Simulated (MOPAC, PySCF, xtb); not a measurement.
Noncovalent pair: C2H4 (SMILES C=C) (first 6 atoms) with C2H4 (SMILES C=C); geometry from B3LYP-D3(BJ)/def2-TZVP, rigid monomers moved along the line of their centres of mass till H5···H12 is 2.41 Å.
(charge 0, multiplicity 1):
```xyz
12

C      0.72256     0.10537     0.54329
C     -0.56149    -0.21802     0.49865
H      1.31211     0.21835    -0.35854
H      1.23772     0.27087     1.48170
H     -1.15373    -0.33156     1.39853
H     -1.07401    -0.38261    -0.44149
C     -0.23038     0.69028     3.99374
C      0.09232    -0.59366     4.04579
H     -0.33030     1.21648     3.05217
H     -0.40819     1.26873     4.89230
H      0.19145    -1.11723     4.98903
H      0.27058    -1.17480     3.14916
```

Interaction energies are E(AB) − E(A) − E(B) at the monomers' geometry in the complex; basis-set methods are counterpoise corrected. Rows marked so take none.

Rows in 3-21G carry no dispersion term and start afresh at each structure. The state that AM1, PM7 reach isn't checked; PM7 holds dispersion and hydrogen-bond terms.

Codes used: MOPAC for AM1, PM7 (differences of heats of formation); PySCF for 3-21G rows; xtb for the GFN methods. 

Question: One of these levels gives -1.7 meV for the interaction energy. Which one is it?
(A) HF/3-21G (no counterpoise)
(B) PM7
(C) AM1
(D) GFN2-xTB

Answer: C, AM1. The others give -38.3 (PM7), -25.3 (GFN2-xTB), 19.1 (HF/3-21G (no counterpoise))
